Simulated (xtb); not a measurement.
CH2Cl, charge +1, singlet, geometry from GFN2-xTB of the parent state (a state made from the parent by changing its charge); GFN0-xTB (xtb).

Input for xtb:
```
$ xtb mol.xyz --gfn 0 --chrg 1 --uhf 0 --json

# file mol.xyz
4

C      0.00376299     0.16217920    -1.24958859
Cl    -0.00156201     0.00018286     0.61906895
H      0.88406358    -0.49140260    -1.51109367
H     -0.88008742    -0.48478128    -1.51554685
```

Output, abridged:

```
   ID    Z sym.   atoms
    1    6 C      1
    2   17 Cl     2
    3    1 H      3, 4

           -------------------------------------------------
          |                Calculation Setup                |
           -------------------------------------------------

           -------------------------------------------------
          |                 G F N 0 - x T B                 |
           -------------------------------------------------

          ...................................................
          :                      SETUP                      :
          :.................................................:
          :  # basis functions                  18          :
          :  # atomic orbitals                  17          :
          :  # shells                            9          :
          :  # electrons                        12          :
          :  electronic temp.          300.0000000     K    :
          :  accuracy                    1.0000000          :
          :  -> integral cutoff          0.2500000E+02      :
          :  -> integral neglect         0.1000000E-07      :
          ...................................................

         :::::::::::::::::::::::::::::::::::::::::::::::::::::
         ::                     SUMMARY                     ::
         :::::::::::::::::::::::::::::::::::::::::::::::::::::
         :: total energy              -5.574479661721 Eh    ::
         :: gradient norm              0.162246850545 Eh/a0 ::
         :: HOMO-LUMO gap              1.230346690840 eV    ::
         ::.................................................::
         :: H0 energy                 -7.068295930888 Eh    ::
         :: repulsion energy           0.030512634933 Eh    ::
         :: electrostat energy         1.463615960099 Eh    ::
         :: -> Gsolv                   0.000000000000 Eh    ::
         ::    -> Gsasa                0.000000000000 Eh    ::
         ::    -> Gshift               0.000000000000 Eh    ::
         :: dispersion energy         -0.000312325865 Eh    ::
         :: short-range corr.          0.000000000000 Eh    ::
         :: add. restraining           0.000000000000 Eh    ::
         :: total charge               1.000000000000 e     ::
         :::::::::::::::::::::::::::::::::::::::::::::::::::::

           -------------------------------------------------
          |                Property Printout                |
           -------------------------------------------------

    * Orbital Energies and Occupations

         #    Occupation            Energy/Eh            Energy/eV
      -------------------------------------------------------------
         1        2.0000           -0.9682907             -26.3485
         2        2.0000           -0.6178895             -16.8136
         3        2.0000           -0.5291985             -14.4002
         4        2.0000           -0.5075655             -13.8116
         5        2.0000           -0.4661922             -12.6857
         6        2.0000           -0.4450115             -12.1094 (HOMO)
         7                         -0.3997971             -10.8790 (LUMO)
         8                         -0.2472028              -6.7267
         9                         -0.1234827              -3.3601
        10                         -0.0957518              -2.6055
        11                         -0.0679509              -1.8490
        12                         -0.0659967              -1.7959
        13                         -0.0581231              -1.5816
        14                         -0.0554288              -1.5083
        15                          0.0531094               1.4452
        16                          0.1564143               4.2562
        17                          0.2786499               7.5825
      -------------------------------------------------------------
                  HL-Gap            0.0452144 Eh            1.2303 eV
             Fermi-level            0.0000000 Eh            0.0000 eV

     #   Z          covCN         q      C6AA      α(0)
     1   6 C        2.711     0.209    24.905     8.143
     2  17 Cl       0.875     0.221    90.989    14.581
     3   1 H        0.918     0.285     0.755     1.359
     4   1 H        0.918     0.285     0.755     1.359

 Mol. C6AA /au·bohr⁶  :        264.471615
 Mol. C8AA /au·bohr⁸  :       8925.096314
 Mol. α(0) /au        :         25.440845

Wiberg/Mayer (AO) data.
largest (>0.10) Wiberg bond orders for each atom

 ---------------------------------------------------------------------------
     #   Z sym  total        # sym  WBO       # sym  WBO       # sym  WBO
 ---------------------------------------------------------------------------
     1   6 C    3.537 --     2 Cl   1.578     3 H    0.979     4 H    0.979
     2  17 Cl   1.620 --     1 C    1.578
     3   1 H    0.999 --     1 C    0.979
     4   1 H    0.999 --     1 C    0.979
 ---------------------------------------------------------------------------

Topologies differ in total number of bonds
Writing topology from bond orders to xtbtopo.mol

 dipole moment from electron density (au)
     X       Y       Z
   0.0050   0.2854  -1.5674  total (Debye):    4.050

           -------------------------------------------------
          | TOTAL ENERGY               -5.574479661721 Eh   |
          | GRADIENT NORM               0.162246850545 Eh/α |
          | HOMO-LUMO GAP               1.230346690840 eV   |
           -------------------------------------------------

normal termination of xtb
```
